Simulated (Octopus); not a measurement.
# A workflow on C3HN (cyanoacetylene), part 2 of 4

Octopus 16.4. Earlier steps stand in the parts before.

### 3 Energy and forces at PZ81 LDA (scalar, in the pseudopotentials, standard potentials, box margin 4 angstrom, extra states 0, grid spacing 0.170025 angstrom, mix field default) (run 2)

Run with:

```
$ OMP_NUM_THREADS=1 octopus > gs.log
```

Standard output:

```text
Version                : 16.4
************************** Calculation Mode **************************
Input: [CalculationMode = gs]
Input: [SpinComponents = unpolarized]
******************************* Space ********************************
Octopus will run in 3 dimension(s).
Octopus will treat the system as periodic in 0 dimension(s).
Input: [AllElectronType = no]
Input: [PseudopotentialSet = standard]
Reading Coordinates from Coordinates block
****************************** Species *******************************
  Species 'C'
    type             : pseudopotential
    file format      : PSF
    valence charge   : 4.0
    atomic number    :   6
    form on file     : semilocal
    orbital origin   : calculated
    lmax             : 1
    llocal           : 0
    projectors per l : 1
    total projectors : 1
    application form : kleinman-bylander
    orbitals         : 16
    bound orbitals   :  4
  Species 'N'
    type             : pseudopotential
    file format      : PSF
    valence charge   : 5.0
    atomic number    :   7
    form on file     : semilocal
    orbital origin   : calculated
    lmax             : 1
    llocal           : 0
    projectors per l : 1
    total projectors : 1
    application form : kleinman-bylander
    orbitals         : 16
    bound orbitals   : 16
  Species 'H'
    type             : pseudopotential
    file format      : PSF
    valence charge   : 1.0
    atomic number    :   1
    form on file     : semilocal
    orbital origin   : calculated
    lmax             : 0
    llocal           : 0
    projectors per l : 1
    total projectors : 0
    application form : local
    orbitals         : 16
    bound orbitals   :  1
***************************** Symmetries *****************************
Symmetry elements :
Symmetry group    : C1
Input: [CurvMethod = curv_affine]
Input: [DerivativesStencil = stencil_star]
Input: [SmearingFunction = semiconducting]
Input: [SymmetrizeDensity = no]
******************************* States *******************************
Total electronic charge  =       18.000
Number of states         =        9
States block-size        =        4
************************** Parallelization ***************************
Info: Octopus will run in *serial*
******************************** Grid ********************************
Simulation Box:
  Type = minimum
  Radius  [A] =   4.000
Main mesh:
  Spacing [A] = ( 0.170, 0.170, 0.170)    volume/point [A^3] =      0.00492
  # inner mesh =     103193
  # total mesh =     146497
  Grid Cutoff [eV] =  1300.765254    Grid Cutoff [Ry] =    95.604491
Input: [StatesPack = yes]
Input: [StatesOrthogonalization = cholesky_serial]
Info: the XCFunctional has been selected to match the pseudopotentials
      used in the calculation.
**************************** Theory Level ****************************
Input: [TheoryLevel = kohn_sham]
Exchange-correlation:
  Exchange
    Slater exchange (LDA)
  Correlation
    Perdew & Zunger (Modified) (LDA)
****************************** Hartree *******************************
Input: [DressedOrbitals = no]
The chosen Poisson solver is 'interpolating scaling functions'
Input: [FilterPotentials = filter_TS]
Info: Pseudopotential for C
  Radii for localized parts:
    local part     =  1.1 A
    non-local part =  1.0 A
    orbitals       =  4.8 A
Info: Pseudopotential for N
  Radii for localized parts:
    local part     =  1.1 A
    non-local part =  1.0 A
    orbitals       = 28.2 A
** Warning:
**   The radius of the atomic orbitals given by your pseudopotential seems
**   unusually large; check that your pseudopotential is correct.
Info: Pseudopotential for H
  Radii for localized parts:
    local part     =  1.1 A
    non-local part =  0.0 A
    orbitals       =  4.6 A
Input: [RelativisticCorrection = non_relativistic]
Input: [DFTULevel = dft_u_none]
Input: [MagneticConstrain = 0]
****************** Approximate memory requirements *******************
Mesh
  global  :       1.1 MiB
  local   :       4.5 MiB
  total   :       5.6 MiB
States
  real    :      10.1 MiB (par_kpoints + par_states + par_domains)
  complex :      20.1 MiB (par_kpoints + par_states + par_domains)
Info: Generating external potential
      done.
Input: [InteractionTiming = timing_exact]
Info: Octopus initialization completed.
Info: Starting calculation mode.
Info: Allocating ground state wave-functions
      Block       1 contains       4 states:       1 -       4
      Block       2 contains       4 states:       5 -       8
      Block       3 contains       1 states:       9 -       9
Info: Ground-state allocation done.
**************************** Eigensolver *****************************
Input: [Eigensolver = cg]
Input: [Preconditioner = pre_filter]
Input: [PreconditionerFilterFactor = 0.5000]
Input: [SubspaceDiagonalization = standard]
Input: [MixField = potential] (what to mix during SCF cycles)
Input: [MixingScheme = broyden]
Info: Mixing uses    4 steps and restarts after   20 steps.
Input: [LCAOStart = lcao_states]
Input: [LCAOScaleFactor = 1.000]
Input: [LCAOMaximumOrbitalRadius = 10.58 A]
** Warning:
**   Info: 12 of 29 orbitals cannot be used for the LCAO calculation,
**         their radii exceeds LCAOMaximumOrbitalRadius (  10.6 A).
Info: Double-precision storage for     8 extra orbitals will be allocated.
Info: Unnormalized total charge =     17.798389
Info: Renormalized total charge =     18.000000
Info: Setting up Hamiltonian.
Info: Performing initial LCAO calculation with     17 orbitals.
Info: Getting Hamiltonian matrix elements.
Eigenvalues [eV]
 #st  Spin   Eigenvalue      Occupation
   1   --   -27.743747       2.000000
   2   --   -23.052350       2.000000
   3   --   -19.566919       2.000000
   4   --   -15.243023       2.000000
   5   --   -13.753019       2.000000
   6   --   -13.025363       2.000000
   7   --   -13.024391       2.000000
   8   --   -10.599401       2.000000
   9   --   -10.598561       2.000000
Info: Ground-state restart information will be written to 'restart/gs'.
Info: SCF using real wavefunctions.
Info: Starting SCF iteration.
*********************** SCF CYCLE ITER #    1 ************************
 etot  = -8.48916966E+02 abs_ev   =  1.47E+01 rel_ev   =  4.78E-02
 ediff =        3.12E+01 abs_dens =  3.59E+00 rel_dens =  2.00E-01
Converged eigenvectors: 0
#  State  Eigenvalue [eV]  Occupation    Error
      1      -28.799176    2.000000   ( 1.0E-01)
      2      -24.211776    2.000000   ( 1.0E-01)
      3      -20.393490    2.000000   ( 8.9E-02)
      4      -16.348864    2.000000   ( 1.3E-01)
      5      -14.213504    2.000000   ( 5.4E-02)
      6      -13.802416    2.000000   ( 8.1E-02)
      7      -13.801786    2.000000   ( 7.6E-02)
      8      -11.196123    2.000000   ( 6.9E-02)
      9      -11.195671    2.000000   ( 7.1E-02)
                                                                     ^
*********************** SCF CYCLE ITER #    2 ************************
 etot  = -8.15039323E+02 abs_ev   =  2.96E+01 rel_ev   =  1.06E-01
 ediff =        1.24E+00 abs_dens =  1.45E+00 rel_dens =  8.05E-02
Converged eigenvectors: 0
#  State  Eigenvalue [eV]  Occupation    Error
      1      -25.701546    2.000000   ( 2.2E-02)
      2      -22.940913    2.000000   ( 1.9E-02)
      3      -19.574172    2.000000   ( 1.6E-02)
      4      -16.132565    2.000000   ( 2.1E-02)
      5      -12.149601    2.000000   ( 4.7E-02)
      6      -12.149184    2.000000   ( 4.6E-02)
      7      -10.778126    2.000000   ( 2.0E-02)
      8       -9.880564    2.000000   ( 2.1E-02)
      9       -9.879880    2.000000   ( 2.2E-02)
                                                                     ^
[eigenvalue tables of the cycles between left out]
*********************** SCF CYCLE ITER #    3 ************************
 etot  = -7.81488404E+02 abs_ev   =  1.82E+01 rel_ev   =  6.98E-02
 ediff =        1.23E+00 abs_dens =  5.62E-01 rel_dens =  3.12E-02
*********************** SCF CYCLE ITER #    4 ************************
 etot  = -7.52551591E+02 abs_ev   =  1.68E+01 rel_ev   =  6.90E-02
 ediff =        1.06E+00 abs_dens =  4.07E-01 rel_dens =  2.26E-02
*********************** SCF CYCLE ITER #    5 ************************
 etot  = -7.45272654E+02 abs_ev   =  3.34E+00 rel_ev   =  1.39E-02
 ediff =        2.67E-01 abs_dens =  1.17E-01 rel_dens =  6.49E-03
*********************** SCF CYCLE ITER #    6 ************************
 etot  = -7.49598368E+02 abs_ev   =  2.80E+00 rel_ev   =  1.15E-02
 ediff =        1.59E-01 abs_dens =  1.43E-01 rel_dens =  7.93E-03
*********************** SCF CYCLE ITER #    7 ************************
 etot  = -7.49031094E+02 abs_ev   =  4.49E-01 rel_ev   =  1.85E-03
 ediff =        2.08E-02 abs_dens =  3.65E-02 rel_dens =  2.03E-03
*********************** SCF CYCLE ITER #    8 ************************
 etot  = -7.49361200E+02 abs_ev   =  4.85E-02 rel_ev   =  2.00E-04
 ediff =        1.21E-02 abs_dens =  3.73E-02 rel_dens =  2.07E-03
*********************** SCF CYCLE ITER #    9 ************************
 etot  = -7.49308809E+02 abs_ev   =  1.64E-01 rel_ev   =  6.78E-04
 ediff =        1.93E-03 abs_dens =  1.73E-02 rel_dens =  9.62E-04
*********************** SCF CYCLE ITER #   10 ************************
 etot  = -7.48826261E+02 abs_ev   =  2.07E-01 rel_ev   =  8.53E-04
 ediff =        1.77E-02 abs_dens =  2.37E-02 rel_dens =  1.32E-03
*********************** SCF CYCLE ITER #   11 ************************
 etot  = -7.48932849E+02 abs_ev   =  5.30E-02 rel_ev   =  2.19E-04
 ediff =        3.92E-03 abs_dens =  1.12E-02 rel_dens =  6.21E-04
*********************** SCF CYCLE ITER #   12 ************************
 etot  = -7.49005791E+02 abs_ev   =  9.08E-03 rel_ev   =  3.75E-05
 ediff =        2.68E-03 abs_dens =  5.65E-03 rel_dens =  3.14E-04
*********************** SCF CYCLE ITER #   13 ************************
 etot  = -7.48995526E+02 abs_ev   =  4.18E-04 rel_ev   =  1.73E-06
 ediff =        3.77E-04 abs_dens =  1.44E-03 rel_dens =  8.00E-05
*********************** SCF CYCLE ITER #   14 ************************
 etot  = -7.48972309E+02 abs_ev   =  6.52E-03 rel_ev   =  2.69E-05
 ediff =        8.53E-04 abs_dens =  1.52E-03 rel_dens =  8.42E-05
*********************** SCF CYCLE ITER #   15 ************************
 etot  = -7.48976130E+02 abs_ev   =  2.32E-03 rel_ev   =  9.59E-06
 ediff =        1.40E-04 abs_dens =  2.66E-04 rel_dens =  1.48E-05
*********************** SCF CYCLE ITER #   16 ************************
 etot  = -7.48984693E+02 abs_ev   =  3.29E-03 rel_ev   =  1.36E-05
 ediff =        3.15E-04 abs_dens =  4.40E-04 rel_dens =  2.44E-05
*********************** SCF CYCLE ITER #   17 ************************
 etot  = -7.48985699E+02 abs_ev   =  1.70E-04 rel_ev   =  7.01E-07
 ediff =        3.69E-05 abs_dens =  3.69E-05 rel_dens =  2.05E-06
*********************** SCF CYCLE ITER #   18 ************************
 etot  = -7.48984984E+02 abs_ev   =  2.52E-04 rel_ev   =  1.04E-06
 ediff =        2.63E-05 abs_dens =  3.94E-05 rel_dens =  2.19E-06
*********************** SCF CYCLE ITER #   19 ************************
 etot  = -7.48984948E+02 abs_ev   =  7.63E-05 rel_ev   =  3.15E-07
 ediff =        1.29E-06 abs_dens =  1.20E-05 rel_dens =  6.68E-07
Converged eigenvectors: 0
#  State  Eigenvalue [eV]  Occupation    Error
      1      -23.338556    2.000000   ( 1.7E-07)
      2      -20.273857    2.000000   ( 1.6E-07)
      3      -17.181670    2.000000   ( 1.4E-07)
      4      -14.014744    2.000000   ( 1.5E-06)
      5      -10.382168    2.000000   ( 1.8E-07)
      6      -10.381623    2.000000   ( 1.8E-07)
      7       -9.284129    2.000000   ( 4.2E-07)
      8       -8.110480    2.000000   ( 1.8E-07)
      9       -8.109834    2.000000   ( 1.8E-07)
                                                                     ^
*********************** SCF CYCLE ITER #   20 ************************
 etot  = -7.48985147E+02 abs_ev   =  7.86E-05 rel_ev   =  3.25E-07
 ediff =        7.31E-06 abs_dens =  8.82E-06 rel_dens =  4.90E-07
Converged eigenvectors: 1
#  State  Eigenvalue [eV]  Occupation    Error
      1      -23.338570    2.000000   ( 6.8E-08)
      2      -20.273857    2.000000   ( 2.4E-07)
      3      -17.181673    2.000000   ( 1.9E-07)
      4      -14.014734    2.000000   ( 4.2E-07)
      5      -10.382175    2.000000   ( 2.8E-07)
      6      -10.381630    2.000000   ( 2.8E-07)
      7       -9.284143    2.000000   ( 2.9E-07)
      8       -8.110481    2.000000   ( 1.5E-07)
      9       -8.109836    2.000000   ( 1.5E-07)
                                                                     ^
Info: SCF converged in   20 iterations
** Warning:
**   Some of the states are not fully converged!
Info: Number of matrix-vector products:       2691
Octopus emitted 3 warnings.
```

It took 12 s on 1 thread of Intel Xeon 6975P-C (Granite Rapids), shared host; peak memory 0.11 GiB.

(Continued in part 3 of 4.)
